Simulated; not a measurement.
Spin states of O3 (O=[O+][O-]). Each multiplicity (1, 3) was relaxed separately from this start (or a copy with other small noise):

```xyz
3

O     -1.0642    -0.2587     0.0135
O     -0.0736     0.4373    -0.0097
O      1.1378    -0.1787    -0.0038
```

Charge 0. Energies are electronic, without zero-point terms. Only these multiplicities were tried. The multiplicity alone is fixed; the spatial state is the one that the search reached.

Results with r2SCANh/def2-TZVP (unrestricted):

```csv
state,ΔE (kcal/mol),<S²>,point group,bonding,Hessian
broken-symmetry M_S = 0 state,0.0,0.45,C2v,same bonds,minimum
triplet,18.8,2.01,C2v,same bonds,minimum
```

- broken-symmetry M_S = 0 state: Bond lengths (Å): O1–O2 1.272, O2–O3 1.272; angles (°): O1–O2–O3 116.1.
- triplet: Bond lengths (Å): O1–O2 1.345, O2–O3 1.345; angles (°): O1–O2–O3 109.1.

broken-symmetry M_S = 0 state: With <S²> = 0.45, this M_S = 0 solution mixes singlet and triplet and is not a pure singlet.
